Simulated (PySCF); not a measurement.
**C₄H₉N: NMR shifts, electronic excitations and K edges in gas and solvents**

Aim: compute the NMR shifts, electronic excitations and K edges of C₄H₉N (`CNC1CC1`), and see what a dielectric continuum does where one was used.

Programs: PySCF 2.14.0, with density-fitted response routines of our own. Each step states its level of theory. These are calculated values for one molecule, in the gas phase or a continuum, unless marked as measured. Atoms are numbered from 0 throughout.

### 1 The starting structure

14 atoms, charge 0, multiplicity 1; geometry from: GFN2-xTB.

Bonds of the start (Å): C0–N1 1.45, N1–C2 1.43, C2–C3 1.50, C3–C4 1.50, C4–C2 1.50, C0–H5 1.09, C0–H6 1.10, C0–H7 1.09, N1–H8 1.02, C2–H9 1.09, C3–H10 1.08, C3–H11 1.08, C4–H12 1.08, C4–H13 1.08.

### 2 Optimising the geometry at PBE0-D3(BJ)/def2-SVP

The job: settings as JSON, then the geometry in Å.

```
{"job": {"xc": "PBE0", "basis": "def2-SVP", "d3": "d3bj", "grid": 1, "kind": "geom"}, "charge": 0, "multiplicity": 1}
C      1.875602     0.588448     0.040503
N      0.889994    -0.438852     0.312415
C     -0.324793    -0.257278    -0.425216
C     -1.398925     0.573993     0.210619
C     -1.562226    -0.911991     0.104413
H      1.463606     1.550704     0.344172
H      2.158572     0.654230    -1.021698
H      2.769931     0.388291     0.628079
H      1.282801    -1.356041     0.117735
H     -0.222900    -0.183107    -1.512433
H     -2.001428     1.210243    -0.419077
H     -1.192246     0.979547     1.187806
H     -1.461449    -1.488958     1.009785
H     -2.277218    -1.309703    -0.599269
```

The program printed:

```text
step   0  E = -212.15176959  max force = 0.010832
step   1  E = -212.15294658  max force = 0.002284
step   2  E = -212.15296843  max force = 0.000361
step   3  E = -212.15297018  max force = 0.000181
optimisation converged
```

Wall time 46 s (1 thread, shared host).

The steps of the relaxation:

| step | energy from step 0 (eV) | largest force component (eV/Å) |
| --- | --- | --- |
| 0 | 0.0000 | 0.5570 |
| 1 | -0.0320 | 0.1174 |
| 2 | -0.0326 | 0.0186 |
| 3 | -0.0327 | 0.0093 |

Distances of close pairs at the start and the end, largest changes first:

| bond | before (Å) | after (Å) | change (Å) |
| --- | --- | --- | --- |
| C3–H11 | 1.078 | 1.093 | +0.015 |
| C4–H12 | 1.078 | 1.093 | +0.014 |
| C3–H10 | 1.079 | 1.093 | +0.014 |
| C4–H13 | 1.079 | 1.093 | +0.014 |
| C0–H7 | 1.089 | 1.101 | +0.012 |
| C0–H5 | 1.090 | 1.102 | +0.012 |
| C0–H6 | 1.101 | 1.112 | +0.011 |
| C2–H9 | 1.094 | 1.105 | +0.010 |

The end geometry stands in the next job.

| at the end point | value |
| --- | --- |
| point group (found at 0.08 Å tolerance) | C1 |
| rotational constants (GHz, main isotopes) | 12.735, 3.349, 2.996 |
| dipole moment (D) | 0.91 |

### 3 Nuclear shieldings: PBE0/pcSseg-1 in acetone

The job: settings as JSON, then the geometry in Å.

```
{"job": {"kind": "nmr", "xc": "PBE0", "basis": "pcSseg-1", "solvent": "acetone", "pop": true}, "charge": 0, "multiplicity": 1}
C      1.889672     0.726502     0.094623
N      0.901297    -0.300039     0.320766
C     -0.305249    -0.122580    -0.415688
C     -1.376230     0.726569     0.204579
C     -1.548673    -0.761542     0.119826
H      1.492982     1.700263     0.423841
H      2.201204     0.843542    -0.966121
H      2.791622     0.520595     0.690912
H      1.290437    -1.221989     0.139514
H     -0.225251    -0.057610    -1.515490
H     -1.979860     1.364736    -0.445658
H     -1.149392     1.147159     1.187482
H     -1.440022    -1.330735     1.046275
H     -2.272494    -1.168245    -0.590907
```

Level: GIAO PBE0/pcSseg-1 NMR shielding, non-relativistic, IEF-PCM acetone.

The program printed:

```text
coarse grid: 10992 points
cycle   1  E = -212.2131084921  dE =  5.535e-01  |g| = 3.461e-01  |ddm| = 3.132e+00
cycle   2  E = -212.2101469671  dE =  2.962e-03  |g| = 3.802e-01  |ddm| = 6.554e-01
cycle   3  E = -212.2453526956  dE = -3.521e-02  |g| = 3.082e-02  |ddm| = 3.488e-01
cycle   4  E = -212.2454791432  dE = -1.264e-04  |g| = 1.690e-02  |ddm| = 3.136e-02
cycle   5  E = -212.2455360237  dE = -5.688e-05  |g| = 4.029e-03  |ddm| = 1.473e-02
cycle   6  E = -212.2455393354  dE = -3.312e-06  |g| = 6.762e-04  |ddm| = 3.320e-03
final grid: 104176 points
cycle   7  E = -212.2729889709  dE = -2.824e-05  |g| = 7.427e-03  |ddm| = 2.252e-02
cycle   8  E = -212.2729849121  dE =  4.059e-06  |g| = 8.601e-03  |ddm| = 1.399e-02
cycle   9  E = -212.2730032517  dE = -1.834e-05  |g| = 4.308e-04  |ddm| = 7.359e-03
cycle  10  E = -212.2730032844  dE = -3.267e-08  |g| = 1.901e-04  |ddm| = 4.407e-04
cycle  11  E = -212.2730032918  dE = -7.443e-09  |g| = 2.879e-05  |ddm| = 1.536e-04
cycle  12  E = -212.2730032919  dE = -1.517e-10  |g| = 1.136e-05  |ddm| = 3.449e-05
converged SCF energy = -212.2730032919

GIAO shielding tensors (ppm)
atom      isotropic    diamagn.    paramagn.     s11        s22        s33       span
  0 C      148.175     244.125     -95.949    123.568    135.554    185.403     61.835
  1 N      216.813     319.777    -102.964    186.619    201.010    262.810     76.191
  2 C      152.810     247.218     -94.408    120.636    126.615    211.180     90.544
  3 C      176.807     252.132     -75.325    142.394    173.705    214.321     71.927
  4 C      176.621     253.200     -76.579    147.483    172.547    209.832     62.349
  5 H       28.940      29.451      -0.510     24.386     27.841     34.594     10.208
  6 H       28.852      28.552       0.299     24.499     26.445     35.612     11.113
  7 H       28.701      27.850       0.851     24.281     26.004     35.818     11.538
  8 H       30.335      33.016      -2.682     20.321     29.994     40.689     20.367
  9 H       29.381      31.222      -1.841     22.823     27.717     37.604     14.781
 10 H       30.845      30.383       0.463     25.286     26.308     40.941     15.655
 11 H       31.095      30.942       0.153     26.300     27.840     39.145     12.845
 12 H       30.947      30.906       0.040     25.335     28.299     39.207     13.872
 13 H       30.708      30.143       0.565     25.022     26.226     40.876     15.854
```

Wall time 33 s (1 thread, shared host).

The references, computed at this level on geometries of the same kind, shield at (ppm): 1H TMS 31.24, 13C TMS 185.4, 15N NH3 268.4. Their shielding less the atom's gives the shift. The references are single molecules in the same continuum, so shifts against H2O, NH3, PH3, H3PO4 or CFCl3 are not on the usual liquid scales and can be off by tens of ppm. Atoms listed in one row are averaged.

| atoms | environment | σ (ppm) | δ (ppm) |
| --- | --- | --- | --- |
| C0 | methyl carbon bonded to N | 148.2 | 37.3 |
| C2 | three-membered-ring carbon | 152.8 | 32.6 |
| C3, C4 | three-membered-ring carbon | 176.7 | 8.7 |
| H5, H6, H7 | hydrogen on a methyl carbon bonded to N | 28.83 | 2.41 |
| H9 | hydrogen on a three-membered-ring carbon | 29.38 | 1.86 |
| H8 | hydrogen on an amine nitrogen | 30.33 | 0.91 |
| H10, H13 | hydrogen on a three-membered-ring carbon | 30.78 | 0.46 |
| H11, H12 | hydrogen on a three-membered-ring carbon | 31.02 | 0.22 |
| N1 | amine nitrogen | 216.8 | 51.6 |

Charges from the same density, by scheme (e):

| atoms | Mulliken | IAO | Hirshfeld | ESP fit |
| --- | --- | --- | --- | --- |
| C0 | -0.13 | -0.30 | -0.07 | -0.07 |
| N1 | -0.50 | -0.42 | -0.17 | -0.63 |
| C2 | -0.11 | -0.03 | 0.00 | 0.16 |
| C3, C4 | -0.22 | -0.30 | -0.10 | -0.36 |

Mayer bond orders: C0–N1 0.99, N1–C2 1.01, C2–C3 0.95, C3–C4 0.98, C4–C2 0.97.

Ring of atoms C2, C3, C4: NICS(0) -43.1, NICS(1) -8.8, NICS(1)zz -22.0 ppm (means of both faces).

In rings of three or four atoms NICS is ruled by the nearby σ bonds, so it says little on aromaticity.

### 4 NMR shieldings: PBE0/pcSseg-1 in chloroform

Same as in step 3 but for these lines:

```diff
@@ -1,2 +1,2 @@
-{"job": {"kind": "nmr", "xc": "PBE0", "basis": "pcSseg-1", "solvent": "acetone", "pop": true}, "charge": 0, "multiplicity": 1}
+{"job": {"kind": "nmr", "xc": "PBE0", "basis": "pcSseg-1", "solvent": "chloroform", "pop": false}, "charge": 0, "multiplicity": 1}
 C      1.889672     0.726502     0.094623
```

Method: GIAO PBE0/pcSseg-1 NMR shielding, non-relativistic, IEF-PCM chloroform.

The program printed:

```text
coarse grid: 10992 points
cycle   1  E = -212.2112764234  dE =  5.553e-01  |g| = 3.495e-01  |ddm| = 3.132e+00
cycle   2  E = -212.2075032141  dE =  3.773e-03  |g| = 3.879e-01  |ddm| = 6.781e-01
cycle   3  E = -212.2441520142  dE = -3.665e-02  |g| = 3.171e-02  |ddm| = 3.630e-01
cycle   4  E = -212.2442847469  dE = -1.327e-04  |g| = 1.755e-02  |ddm| = 3.280e-02
cycle   5  E = -212.2443464532  dE = -6.171e-05  |g| = 4.037e-03  |ddm| = 1.547e-02
cycle   6  E = -212.2443497736  dE = -3.320e-06  |g| = 7.108e-04  |ddm| = 3.385e-03
final grid: 104176 points
cycle   7  E = -212.2718095072  dE = -2.809e-05  |g| = 7.456e-03  |ddm| = 2.253e-02
cycle   8  E = -212.2718051104  dE =  4.397e-06  |g| = 8.702e-03  |ddm| = 1.417e-02
cycle   9  E = -212.2718238862  dE = -1.878e-05  |g| = 4.495e-04  |ddm| = 7.538e-03
cycle  10  E = -212.2718239224  dE = -3.615e-08  |g| = 1.919e-04  |ddm| = 4.664e-04
cycle  11  E = -212.2718239300  dE = -7.566e-09  |g| = 2.984e-05  |ddm| = 1.568e-04
cycle  12  E = -212.2718239301  dE = -1.619e-10  |g| = 1.164e-05  |ddm| = 3.570e-05
converged SCF energy = -212.2718239301

GIAO shielding tensors (ppm)
atom      isotropic    diamagn.    paramagn.     s11        s22        s33       span
  0 C      148.007     244.043     -96.036    123.319    135.548    185.154     61.835
  1 N      216.042     319.500    -103.458    186.078    200.077    261.970     75.892
  2 C      152.612     247.274     -94.663    120.581    126.419    210.835     90.253
  3 C      176.584     251.959     -75.375    142.247    173.522    213.983     71.736
  4 C      176.399     253.059     -76.660    147.312    172.373    209.512     62.200
  5 H       28.924      29.430      -0.506     24.382     27.824     34.565     10.183
  6 H       28.882      28.580       0.302     24.532     26.488     35.625     11.093
  7 H       28.719      27.871       0.848     24.310     26.038     35.807     11.497
  8 H       30.467      33.059      -2.593     20.434     30.229     40.737     20.303
  9 H       29.428      31.267      -1.839     22.863     27.807     37.615     14.753
 10 H       30.883      30.413       0.470     25.340     26.377     40.932     15.591
 11 H       31.052      30.883       0.169     26.256     27.805     39.096     12.840
 12 H       30.914      30.860       0.054     25.305     28.271     39.165     13.859
 13 H       30.750      30.183       0.566     25.080     26.301     40.868     15.788
```

Run time: 27 s. Hardware: 1 thread, shared host.

This run: δ C0 37.2, C2 32.6, C3 8.7, N1 51.8, H5 2.41, H9 1.82 ppm (means over like atoms).

### 5 Excited states and response: CAM-B3LYP/def2-SVPD

Same as in step 4 but for these lines:

```diff
@@ -1,2 +1,2 @@
-{"job": {"kind": "nmr", "xc": "PBE0", "basis": "pcSseg-1", "solvent": "chloroform", "pop": false}, "charge": 0, "multiplicity": 1}
+{"job": {"kind": "uv", "xc": "CAM-B3LYP", "basis": "def2-SVPD", "dynamic": true, "nstates": 6, "ntriplets": 0}, "charge": 0, "multiplicity": 1}
 C      1.889672     0.726502     0.094623
```

With the program's defaults for keys left out, this is: TDDFT CAM-B3LYP/def2-SVPD, vertical, gas phase, core orbitals frozen in the response.

The program printed:

```text
coarse grid: 10992 points
cycle   1  E = -212.2265474531  dE =  6.652e-01  |g| = 2.983e-01  |ddm| = 5.051e+00
cycle   2  E = -212.2360974978  dE = -9.550e-03  |g| = 2.607e-01  |ddm| = 1.343e+00
cycle   3  E = -212.2513101052  dE = -1.521e-02  |g| = 3.803e-02  |ddm| = 5.458e-01
cycle   4  E = -212.2515815853  dE = -2.715e-04  |g| = 1.691e-02  |ddm| = 1.121e-01
cycle   5  E = -212.2516435080  dE = -6.192e-05  |g| = 3.773e-03  |ddm| = 2.724e-02
cycle   6  E = -212.2516470280  dE = -3.520e-06  |g| = 5.726e-04  |ddm| = 1.438e-02
final grid: 104176 points
cycle   7  E = -212.2902979482  dE = -3.005e-05  |g| = 3.103e-03  |ddm| = 6.933e-02
cycle   8  E = -212.2902984850  dE = -5.368e-07  |g| = 2.932e-03  |ddm| = 1.272e-02
cycle   9  E = -212.2903005859  dE = -2.101e-06  |g| = 2.236e-04  |ddm| = 4.653e-03
cycle  10  E = -212.2903005933  dE = -7.357e-09  |g| = 1.756e-04  |ddm| = 9.748e-04
cycle  11  E = -212.2903006000  dE = -6.693e-09  |g| = 1.763e-05  |ddm| = 2.720e-04
cycle  12  E = -212.2903006001  dE = -9.345e-11  |g| = 6.327e-06  |ddm| = 8.471e-05
converged SCF energy = -212.2903006001

Static polarisability (au): isotropic 56.926, principal 51.448 54.561 64.770

Singlet excitations
state   eV       nm        f      main configurations
  1   6.2314    199.0   0.00544   H->L 0.79, H->L+2 0.09
  2   6.9468    178.5   0.01317   H->L+1 0.70, H->L 0.11, H->L+2 0.10
  3   7.2221    171.7   0.05804   H->L+3 0.80
  4   7.4014    167.5   0.04544   H->L+2 0.66, H->L+1 0.12, H->L+3 0.09
  5   8.0327    154.3   0.02692   H->L+4 0.74
  6   8.0800    153.4   0.00229   H-1->L 0.68, H-1->L+1 0.17, H-1->L+3 0.10
```

Run time: 57 s. Hardware: 1 thread, shared host.

Frontier orbitals and where they lie:

| orbital | eV | atoms |
| --- | --- | --- |
| HOMO−3 | -11.54 | C4 27 %, C3 26 %, H12 12 % |
| HOMO−2 | -10.03 | C3 32 %, C4 27 %, C2 13 % |
| HOMO−1 | -9.57 | C2 34 %, C4 24 %, C3 16 % |
| HOMO | -7.90 | N1 55 %, C0 10 %, C2 9 % |
| LUMO | 1.56 | C0 27 %, H8 10 %, C2 10 % |
| LUMO+1 | 1.96 | C4 20 %, H13 15 %, H12 10 % |
| LUMO+2 | 2.08 | C3 25 %, H10 17 %, H11 12 % |

With each of the 6 states as a Gaussian band of 0.4 eV half-width at 1/e, the curve within the window shown has maxima at 170 nm (ε 4,300) L/(mol cm). Beyond the last state computed it falls off for lack of states. The curve at chosen wavelengths:

(nm, ε (L/mol/cm)): (148, 571), (151, 1007), (154, 1340), (157, 1577), (160, 1985), (162, 2456), (165, 3351), (168, 4083), (171, 4262), (174, 3816), (177, 2981), (180, 2075), (183, 1321), (185, 949), (188, 579), (191, 386), (194, 300), (197, 264), (200, 239), (203, 208), (206, 169), (208, 141), (211, 101), (214, 67), (217, 42), (220, 24)

Ground-state properties from the same run:

| property | computed |
| --- | --- |
| dipole moment (D) | 0.95 |
| polarisability (Å³) | 8.44 |
| HOMO–LUMO gap (eV) | 9.46 |
| −ε(HOMO) (eV) | 7.90 |
| C6 with itself (au) | 1428 |

(Part 1 of 2 ends here.)
